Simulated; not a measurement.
Results of r²SCAN (plane waves, PAW) for chalcopyrite CuGaS2.

Settings: plane-wave cutoff 560 eV, 10×10×10 k mesh, Fermi–Dirac smearing 0.01 eV, no spin polarisation, scalar-relativistic PAW data made under PBE.

On both sides of the equilibrium volume: at 18.216 Å³/atom the pressure is 1.81 GPa and the direct gap at Γ 1.363 eV; at 18.960 Å³/atom they are -1.62 GPa and 1.145 eV. The fitted bulk modulus is 85.7 GPa.

Task: Work out the volume deformation potential of this gap and its pressure coefficient, in two ways.

Result: a_V = dE_g/d ln V = (1.145 − 1.363)/ln(18.960/18.216) = -5.45 eV. Since dP = −B d ln V, dE_g/dP = −a_V/B = 64 meV/GPa. Straight from the pressures: (1.363 − 1.145)/(1.81 − (-1.62)) = 64 meV/GPa. At this level and over this range the gap at Γ widens under pressure.

Spin–orbit coupling is not included.
